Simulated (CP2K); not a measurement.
**PM3 run of C3H3F (SMILES CC#CF)**

What is the vertical ionisation energy of C3H3F at PM3? 

Program for the calculation: CP2K 2026.2.

2 further runs of the same task are left out: 1 that didn't finish, 1 set aside as unsound or not needed.

**1. Starting point**

C3H3F has 7 atoms, charge 0, and is taken as a singlet. SMILES: `CC#CF`. Geometry: relaxed at GFN2-xTB.

Bond lengths: C1–C2 1.446 Å, C2–C3 1.194 Å, C3–F4 1.293 Å, C1–H5 1.089 Å, C1–H6 1.089 Å, C1–H7 1.089 Å. Angles: C1–C2–C3 179.3°, C2–C3–F4 179.8°, C2–C1–H5 109.7°, C2–C1–H6 110.0°, C2–C1–H7 109.9°, H5–C1–H6 109.1°, H5–C1–H7 109.1°, H6–C1–H7 109.1°.

**2. The energy at PM3**

Input file run.inp:

```
&GLOBAL
  PROJECT run
  RUN_TYPE ENERGY
  PRINT_LEVEL MEDIUM
&END GLOBAL
&FORCE_EVAL
  METHOD Quickstep
  &DFT
    CHARGE 0
    MULTIPLICITY 1
    # Quickstep
    &QS
      METHOD PM3
      EPS_DEFAULT 1.0E-10
      &SE
        &COULOMB
          CUTOFF [angstrom] 50
          RC_RANGE [angstrom] 0
        &END COULOMB
        &EXCHANGE
          CUTOFF [angstrom] 50
          RC_RANGE [angstrom] 0
        &END EXCHANGE
      &END SE
    &END QS
    # cluster boundary conditions
    &POISSON
      PERIODIC NONE
      POISSON_SOLVER ANALYTIC
    &END POISSON
    # self-consistent field
    &SCF
      SCF_GUESS ATOMIC
      EPS_SCF 1.0E-07
      MAX_SCF 30
      &OT ON
        MINIMIZER DIIS
        PRECONDITIONER FULL_ALL
      &END OT
      &OUTER_SCF
        EPS_SCF 1.0E-07
        MAX_SCF 5
      &END OUTER_SCF
    &END SCF
    &PRINT
      &MOMENTS
        PERIODIC F
        REFERENCE COM
        MAX_MOMENT 1
      &END MOMENTS
      &MO_CUBES
        NLUMO 3
        NHOMO -1
        WRITE_CUBE F
      &END MO_CUBES
      &HIRSHFELD OFF
      &END HIRSHFELD
    &END PRINT
  &END DFT
  # structure
  &SUBSYS
    &CELL
      ABC [angstrom] 17.8 20.4 17.6
      PERIODIC NONE
    &END CELL
    &COORD
      C      8.872900    11.939570     9.045040
      C      8.933790    10.498900     9.153450
      C      8.983130     9.308270     9.227860
      F      9.040770     8.019160     9.306230
      H      8.772450    12.225440     7.998810
      H      8.016800    12.319320     9.601190
      H      9.783200    12.380840     9.448340
    &END COORD
  &END SUBSYS
&END FORCE_EVAL
```

Launch:

```sh
OMP_NUM_THREADS=1 cp2k.psmp run.inp > run.out
```

What it wrote:

```text
CP2K| version string:                                       CP2K version 2026.2
[...]
 GLOBAL| Method name                                                        CP2K
[...]
 GLOBAL| Run type                                                         ENERGY
[...]
                             - Atoms:                                          7
[...]
                             - Spherical basis functions:                     19
[...]
 Number of electrons:                                                         22
[...]
     1 OT DIIS     0.15E+00    0.0     0.47738058       -26.8882418695 -2.69E+01
[...]
     6 OT DIIS     0.15E+00    0.0     0.00000008       -30.8656476965 -6.64E-12
  *** SCF run converged in     6 steps ***
  Core-core repulsion energy [eV]:                           1147.51756038561075
  Core Hamiltonian energy [eV]:                             -1356.58272927755456
  Two-electron integral energy [eV]:                        -1261.66363711580357
  Electronic energy [eV]:                                   -1987.41454783545646
  Total energy [eV]:                                         -839.89698744984560
  Atomic reference energy [eV]:                               840.25557356341312
  Heat of formation [kcal/mol]:                                 8.26919287894678
[...]
 SE_DIPOLE| Moment [Debye]          0.06347669      -1.48538279       0.10881788
 SE_DIPOLE| Derivative [a.u.]       0.00000000       0.00000000       0.00000000
 *** WARNING in qs_scf_post_se.F:140 :: Printing of MO cube files not ***
 *** implemented for Semi-Empirical method.                           ***
 ENERGY| Total FORCE_EVAL ( QS ) energy [hartree]            -30.865647696468816
[...]
```

It took 1.8 s on 1 thread of AMD EPYC 7R43 (Zen 3), shared host; peak memory 0.18 GiB.

**3. The doublet cation, same level**

Input file run.inp:

```
&GLOBAL
 PROJECT_NAME run
 RUN_TYPE ENERGY
 PRINT_LEVEL MEDIUM
&END GLOBAL

&FORCE_EVAL
 METHOD Quickstep
 &DFT
  CHARGE 1
  MULTIPLICITY 2
  UKS T
  &QS
   METHOD PM3
   EPS_DEFAULT 1.0E-10
   &SE
    &COULOMB
     CUTOFF [angstrom] 50
     RC_RANGE [angstrom] 0
    &END COULOMB
    &EXCHANGE
     CUTOFF [angstrom] 50
     RC_RANGE [angstrom] 0
    &END EXCHANGE
   &END SE
  &END QS
  &POISSON
   PERIODIC NONE
   POISSON_SOLVER ANALYTIC
  &END POISSON
  &SCF
   SCF_GUESS ATOMIC
   EPS_SCF 1.0E-07
   MAX_SCF 40
   &OT
    MINIMIZER CG
    PRECONDITIONER FULL_SINGLE_INVERSE
   &END OT
   &OUTER_SCF
    EPS_SCF 1.0E-07
    MAX_SCF 10
   &END OUTER_SCF
  &END SCF
  &PRINT
   &MOMENTS
    PERIODIC F
    REFERENCE COM
    MAX_MOMENT 1
   &END MOMENTS
   &MO_CUBES
    NLUMO 3
    NHOMO -1
    WRITE_CUBE F
   &END MO_CUBES
   &HIRSHFELD OFF
   &END HIRSHFELD
  &END PRINT
 &END DFT
 &SUBSYS
  &CELL
   ABC 17.8 20.4 17.6
   PERIODIC NONE
  &END CELL
  &COORD
   C      8.872900    11.939570     9.045040
   C      8.933790    10.498900     9.153450
   C      8.983130     9.308270     9.227860
   F      9.040770     8.019160     9.306230
   H      8.772450    12.225440     7.998810
   H      8.016800    12.319320     9.601190
   H      9.783200    12.380840     9.448340
  &END COORD
 &END SUBSYS
&END FORCE_EVAL
```

Launch:

```sh
OMP_NUM_THREADS=1 cp2k.psmp -i run.inp > run.out 2>&1
```

What it wrote:

```text
CP2K| version string:                                       CP2K version 2026.2
[...]
 GLOBAL| Method name                                                        CP2K
[...]
 GLOBAL| Run type                                                         ENERGY
[...]
                             - Atoms:                                          7
[...]
                             - Spherical basis functions:                     19
[...]
 Number of electrons:                                                         11
[...]
     1 OT CG       0.80E-01    0.1     0.18494698       -26.5670847520 -2.66E+01
[...]
    26 OT CG       0.57E+00    0.0     0.00000008       -30.4716859514 -2.38E-12
  *** SCF run converged in    26 steps ***
  Core-core repulsion energy [eV]:                           1147.51756038561075
  Core Hamiltonian energy [eV]:                             -1318.24557349029760
  Two-electron integral energy [eV]:                        -1316.89746014995444
  Electronic energy [eV]:                                   -1976.69430356527482
  Total energy [eV]:                                         -829.17674317966396
  Atomic reference energy [eV]:                               840.25557356341312
  Heat of formation [kcal/mol]:                               255.48391822788611
[...]
 SE_DIPOLE| Moment [Debye]          0.09580607      -3.15011561       0.41853075
 SE_DIPOLE| Derivative [a.u.]       0.00000000       0.00000000       0.00000000
 *** WARNING in qs_scf_post_se.F:140 :: Printing of MO cube files not ***
 *** implemented for Semi-Empirical method.                           ***
 ENERGY| Total FORCE_EVAL ( QS ) energy [hartree]            -30.471685951388416
[...]
```

Run time: 5.1 s. Hardware: 1 thread of AMD EPYC 7R43 (Zen 3), shared host; peak memory 0.18 GiB.

**4. Results**

At PM3:

| quantity | value |
| --- | --- |
| singlet C3H3F: total energy | -30.86565 Eh |
| singlet C3H3F: dipole moment | 1.49 D |
| singlet C3H3F: heat of formation | 8.3 kcal/mol |
| doublet cation: total energy | -30.47169 Eh |
| doublet cation: heat of formation | 255.5 kcal/mol |
| vertical ionisation energy (to the doublet cation) | 10.720 eV |

Removing an electron at fixed nuclei costs 10.72 eV (1034 kJ/mol).
